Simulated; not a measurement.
The input, for the program:

```yaml
crystal:
  periodic: [false, false, false]
  atoms:
    - {symbol: B, position_ang: [-0.149024, 0.000000, 0.649252]}
    - {symbol: N, position_ang: [0.109050, 0.000000, -0.630651]}
    - {symbol: H, position_ang: [0.083005, 0.000000, 1.799984]}
basis:
  gaussian: {orbitals: 6-31G}
magnetization: {spin_polarized: true, initial_magnetization: 2}
correlation: {method: ccsdt, electrons: outside_noble_gas}
accuracy: high
```

```sh
$ dft run in.yaml --threads 1 --pin off --events-out ev --progress --plain --max-ram 2393MiB
```

Task: One thing in this input was set wrong on purpose, beside settings that are merely unusual. What is the gravest fault, and what does the program do?

Result: Multiplicity of wrong parity. How the run ends: refused.
```
Error: a molecule whose nuclei and cores have a total charge of 13 cannot have a net charge of 0 together with 2 unpaired electrons
```

Time and hardware: the CCSDT/6-31G run behind this (3 atoms in its input) lasted 0.03 s of wall time on one thread of Intel Xeon Platinum 8488C. The host was shared, so the time is rough. The program was a development build.
